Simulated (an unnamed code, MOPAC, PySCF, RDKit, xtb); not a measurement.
Complex: CH4O (SMILES CO) (first 6 atoms) with CH4O (SMILES CO); geometry from B3LYP-D3(BJ)/def2-TZVP, rigid monomers moved along the line of their centres of mass till O2···H12 is 1.71 Å.
(charge 0, multiplicity 1):
```xyz
12

C      0.680     0.154    -0.061
O     -0.514     0.212     0.724
H      1.018    -0.875    -0.207
H      1.443     0.695     0.495
H      0.540     0.636    -1.032
H     -1.213    -0.271     0.271
C      0.468     0.206     3.974
O      0.367    -0.830     3.016
H      1.067     1.052     3.612
H      0.962    -0.207     4.854
H     -0.514     0.587     4.280
H     -0.058    -0.472     2.220
```

Interaction energies are E(AB) − E(A) − E(B) at the monomers' geometry in the complex; basis-set methods are counterpoise corrected. Rows marked so take none. RDKit's UFF carries no charges.

Rows in 3-21G, 6-31G*, STO-3G carry no dispersion term and start afresh at each structure (6-31G* with six Cartesian d functions). MP2/6-31G* freezes PySCF's default core. The state that AM1 reach isn't checked.

Codes used: the unnamed code with Gaussian orbitals; MOPAC for AM1 (differences of heats of formation); PySCF for 3-21G rows, 6-31G* rows, STO-3G rows, the dispersion terms; RDKit for the force fields; xtb for the GFN methods. Each number belongs to the level named beside it.

```
level                        interaction energy (kcal/mol)
---------------------------  -----------------------------
UFF                                                  87.19
GFN-FF                                               -4.04
AM1                                                   2.28
GFN1-xTB                                             -3.59
HF/STO-3G (no counterpoise)                          -5.53
HF/3-21G (no counterpoise)                          -10.35
r2SCAN-D3(BJ)/def2-TZVPPD                            -5.50
B3LYP/6-31G*                                           ___
MP2/6-31G*                                             ___
```

Task: Fill in the missing entries.

Result: 
- B3LYP/6-31G*, interaction energy (kcal/mol): -4.17
- MP2/6-31G*, interaction energy (kcal/mol): -3.78
